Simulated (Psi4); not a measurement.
# SF (Monosulfur monofluoride): U-r2SCAN/cc-pVTZ (sweep point 3)

Aim: the vertical doublet–quartet gap of SF (Monosulfur monofluoride) at U-r2SCAN/cc-pVTZ (sweep point 3), from 2 runs. 

Program for the calculation: Psi4 1.11.

## 1. The system as given

SF has 2 atoms, charge 0, and is taken as a doublet. As SMILES, `F[S]`. The shape is that of a PBE0-D4/def2-TZVP optimisation.

Bond lengths: F1–S2 1.594 Å.

## 2. A single-point energy at U-r2SCAN/cc-pVTZ (sweep point 3)

File job.dat:

```
memory 1600 MB

molecule {
  0 2
  F      0.000000     0.000000     0.016120
  S      0.000000     0.000000     1.610410
  symmetry c1
}

set {
  basis                cc-pVTZ
  reference            uks
  puream               true
  scf_type             pk
  dft_radial_points    99
  dft_spherical_points 590
  maxiter              100
}

e_tot, wfn = energy("r2scan", return_wfn=True)
print_variables()
```

Command:

```bash
psi4 -n 1 job.dat job.out
```

job.out:

```text
[...]
  Running in c1 symmetry.
[...]
  Nuclear repulsion =   47.796522801046237
[...]
  Multiplicity = 2
[...]
  Nalpha       = 13
  Nbeta        = 12
[...]
    Number of basis functions: 64
[...]
   @UKS iter   1:  -497.91996255844305   -1.90395e-01   4.68837e-03 DIIS/ADIIS
[...]
   @UKS iter   9:  -497.94561482656064   -1.71494e-08   5.65135e-07 DIIS
[...]
   @S^2 Observed:                7.571548807E-01
[...]
    Orbital Energies [Eh]
    ---------------------
    Alpha Occupied:
       1A    -88.652581     2A    -24.543085     3A     -7.936048
       4A     -5.886676     5A     -5.886274     6A     -5.868366
       7A     -1.212430     8A     -0.693617     9A     -0.476962
      10A     -0.464276    11A     -0.444794    12A     -0.282747
      13A     -0.234800
    Alpha Virtual:
      14A     -0.086762    15A      0.269839    16A      0.289109
      17A      0.292128    18A      0.294882    19A      0.298800
      20A      0.307390    21A      0.339398    22A      0.373237
      23A      0.499442    24A      0.779763    25A      0.807289
[...]
  @UKS Final Energy:  -497.94561482656064
   => Energetics <=
    Nuclear Repulsion Energy =             47.7965228010462369
    One-Electron Energy =                -783.7887958231079892
    Two-Electron Energy =                 274.0809339921714241
    DFT Exchange-Correlation Energy =     -36.0342757966702862
    Empirical Dispersion Energy =           0.0000000000000000
    VV10 Nonlocal Energy =                  0.0000000000000000
    Total Energy =                       -497.9456148265606430
[...]
 Multipole Moments:
 ------------------------------------------------------------------------------------
     Multipole            Electronic (a.u.)      Nuclear  (a.u.)        Total (a.u.)
 ------------------------------------------------------------------------------------
 L = 1.  Multiply by 2.5417464519 to convert [e a0] to [Debye]
 Dipole X            :         -0.0000000            0.0000000           -0.0000000
 Dipole Y            :          0.0000000            0.0000000            0.0000000
 Dipole Z            :         -0.7008419            0.9590779            0.2582361
 Magnitude           :                                                    0.2582361
[...]
```

It took 12 s on 1 thread of Intel Xeon at 2.70GHz, shared host; peak memory 0.92 GiB.

## 3. The quartet

File input.inp:

```
memory 1600 mb

molecule molecule1 {
  0 4
  F      0.000000     0.000000     0.016120
  S      0.000000     0.000000     1.610410
  symmetry c1
}

set basis cc-pVTZ
set reference uks
set puream true
set scf_type pk
set dft_radial_points 99
set dft_spherical_points 590
set maxiter 100

e, wfn = energy("r2scan", return_wfn=True)
```

Command:

```bash
psi4 -n 1 input.inp input.out
```

input.out:

```text
[...]
  Running in c1 symmetry.
[...]
  Nuclear repulsion =   47.796522801046237
[...]
  Multiplicity = 4
[...]
  Nalpha       = 14
  Nbeta        = 11
[...]
    Number of basis functions: 64
[...]
   @UKS iter   1:  -497.81710673701321   -8.75396e-02   5.53531e-03 DIIS/ADIIS
[...]
   @UKS iter   8:  -497.85077796426299   -3.34956e-08   5.67571e-07 DIIS
[...]
   @S^2 Observed:                3.753390115E+00
[...]
    Orbital Energies [Eh]
    ---------------------
    Alpha Occupied:
       1A    -88.674391     2A    -24.517481     3A     -7.952821
       4A     -5.901319     5A     -5.901319     6A     -5.898014
       7A     -1.204508     8A     -0.726916     9A     -0.489057
      10A     -0.457861    11A     -0.457861    12A     -0.295535
      13A     -0.295535    14A     -0.125465
    Alpha Virtual:
      15A      0.250342    16A      0.250342    17A      0.258328
      18A      0.258328    19A      0.269666    20A      0.282020
      21A      0.327244    22A      0.327244    23A      0.472690
      24A      0.762251    25A      0.808573    26A      0.808573
[...]
  @UKS Final Energy:  -497.85077796426299
   => Energetics <=
    Nuclear Repulsion Energy =             47.7965228010462369
    One-Electron Energy =                -783.6591907919465712
    Two-Electron Energy =                 274.0845467517009979
    DFT Exchange-Correlation Energy =     -36.0726567250636094
    Empirical Dispersion Energy =           0.0000000000000000
    VV10 Nonlocal Energy =                  0.0000000000000000
    Total Energy =                       -497.8507779642629885
[...]
 Multipole Moments:
 ------------------------------------------------------------------------------------
     Multipole            Electronic (a.u.)      Nuclear  (a.u.)        Total (a.u.)
 ------------------------------------------------------------------------------------
 L = 1.  Multiply by 2.5417464519 to convert [e a0] to [Debye]
 Dipole X            :         -0.0000000            0.0000000           -0.0000000
 Dipole Y            :         -0.0000000            0.0000000           -0.0000000
 Dipole Z            :         -0.7414934            0.9590779            0.2175846
 Magnitude           :                                                    0.2175846
[...]
```

It took 11 s on 1 thread of Intel Xeon at 2.70GHz, shared host; peak memory 0.92 GiB.

## 4. What came out

At U-r2SCAN/cc-pVTZ (sweep point 3):

| quantity | value |
| --- | --- |
| doublet: total energy | -497.94561 Eh |
| doublet: dipole moment | 0.66 D |
| doublet: HOMO energy (highest over α and β) | -6.04 eV |
| doublet: LUMO energy (lowest over α and β) | -5.06 eV |
| doublet: ⟨S²⟩ | 0.757 |
| quartet: total energy | -497.85078 Eh |
| quartet: dipole moment | 0.55 D |
| quartet: HOMO energy (highest over α and β) | -3.41 eV |
| quartet: ⟨S²⟩ | 3.753 |
| vertical energy of the quartet above the doublet | 2.581 eV |

What this shows: At this shape the quartet lies 2.58 eV (60 kcal/mol) above the doublet.
